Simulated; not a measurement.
PBE exchange is replaced step by step with exact exchange (0 % is PBE, 25 % PBE0; no dispersion term), basis def2-TZVP. System: the cluster C₄⁺ (the lowest doublet isomer of a short search). The state is a doublet with charge 1. Geometry: r2SCAN-D4/def2-TZVP.

Geometry of the doublet:

Cartesian coordinates in Å:
```
C 0.684 0.762 -0.499
C -0.685 -0.871 0.447
C 0.612 -0.181 0.504
C -0.611 0.291 -0.452
```

At PBE-D4/def2-TZVP, PBE with 5 % exact exchange/def2-TZVP, PBE with 10 % exact exchange/def2-TZVP, PBE with 15 % exact exchange/def2-TZVP and others the charge 1 doublet is spin-contaminated (final ⟨S²⟩ up to 1.15, 0.75 for a pure state). The geometry of the doublet was relaxed on an unsound state (⟨S²⟩ 1.13, where a pure state has 0.75). The order of the spin states hangs on the level: the quartet lies 0.16 eV below the doublet at PBE with 50 % exact exchange/def2-TZVP, but 0.30 eV above it at PBE-D4/def2-TZVP. The doublet is doubtful at PBE with 50 % exact exchange/def2-TZVP (⟨S²⟩ 1.15, where a pure state has 0.75). The structure comes from a short search, and lower isomers may exist.

HOMO and LUMO are taken over both spins.

```
exact exchange (%)  HOMO (eV)  LUMO (eV)  gap (eV)   ⟨S²⟩
                 0     -14.79     -13.69      1.11  0.838
                 5     -15.02     -13.49      1.52  0.875
                10     -15.25     -13.28      1.97  0.919
                25     -16.02     -12.59      3.43  1.042
                35     -16.56     -12.09      4.47  1.098
                50     -17.38     -11.32      6.06  1.154
```

Task: Estimate the row for 15 %.

Result: 
| exact exchange (%) | HOMO (eV) | LUMO (eV) | gap (eV) | ⟨S²⟩ |
| --- | --- | --- | --- | --- |
| 15 | -15.50 | -13.06 | 2.44 | 0.964 |

Run times: 7 timed runs behind this (inputs of 4 atoms) took 1.1 to 3.4 s of wall time each (median 1.4 s), on 4 threads of Arm Neoverse V1. For example: PBE-D4/def2-TZVP single point, 1.1 s. Launch command: `dft run in.yaml --threads 4 --pin off --events-out ev --progress --plain --max-ram 3916MiB`. The hosts were shared, and the program was a development build.
